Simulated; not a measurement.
`CC(F)=C=N` + H₂O → `N=C=C(O)F` + CH₄ at 400 K and 1 bar (formal hydrolysis of a C–C bond).

Isolated molecules relaxed with PBE0-D4/def2-TZVP; ΔE leaves out vibrations. CCSD(T)/CBS is the MP2 limit (def2-TZVPP, def2-QZVPP) plus CCSD(T) − MP2 in def2-TZVPP, frozen cores. This one scheme is used for every species. Each species was taken in one conformer, which may not be the lowest.

| species | CCSD(T)/CBS energy (Eh) | H − E (kJ/mol) | S (J/(mol·K)) |
| --- | --- | --- | --- |
| `CC(F)=C=N` | -270.98196 | 198.5 | 332.6 |
| H₂O | -76.37941 | 69.8 | 198.6 |
| `N=C=C(O)F` | -306.88008 | 135.4 | 323.8 |
| CH₄ | -40.46206 | 131.3 | 197.2 |

H − E and S are ideal-gas, rigid-rotor, harmonic terms from PBE0-D4/def2-TZVP, for one conformer and one mirror image of each species. 1 Eh = 2625.50 kJ/mol, R = 8.31446 J/(mol·K).

**Question.** By hand: ΔE, ΔH, ΔS and ΔG.

**Answer.** ΔE = (-306.88008) + (-40.46206) − (-270.98196) − (-76.37941) = 0.01923 Eh = 50.5 kJ/mol. Δ(H − E) = 135.4 + 131.3 − 198.5 − 69.8 = -1.6, so ΔH = 48.9 kJ/mol. ΔS = 323.8 + 197.2 − 332.6 − 198.6 = -10.2 J/(mol·K). ΔG = 48.9 − 400 × (-10.2)/1000 = 53.0 kJ/mol.

**Question.** By hand: the equilibrium constant, and the temperature at which ΔG would vanish if ΔH and ΔS stayed fixed.

**Answer.** log₁₀ K = −ΔG/(RT ln 10) = -6.9. ΔH and −TΔS have one sign here, so there is no such temperature.

The number of gas molecules stays the same, so ΔS is small and ΔH decides. A doubt of 5 kJ/mol in ΔE shifts log₁₀ K by 0.7 here. Other conformers and mirror images would add mixing entropy, several J/(mol·K) or more a flexible species. These are equilibria of isolated gas molecules and say nothing of rates. Largest T1 diagnostic: 0.014 (customary marks: 0.02 for closed shells, 0.045 for open ones).

ΔS is within the doubt of such terms, so its sign, and with it that verdict, could turn.

Wall-clock times of runs on species here (3 to 9 atoms): PBE0-D4/def2-TZVPP single point (4 runs), 0.2 to 2.8 s each; CCSD(T)/def2-QZVPP single point (2 runs), 1.4 to 4.8 s each; PBE0-D4/def2-TZVP relaxation (4 runs), 0.8 to 37 s each; MP2/def2-QZVPP single point (2 runs), 17 to 24 s each; CCSD(T)/def2-TZVPP single point (4 runs), 0.3 s to 2.2 min each; PBE0-D4/def2-TZVP vibrational analysis (4 runs), 0.8 s to 2.3 min each. They ran on 2 threads of Arm Neoverse V1 or Arm Neoverse V2 (where recorded). Some hosts were shared, so the times are rough. The program was a development build.
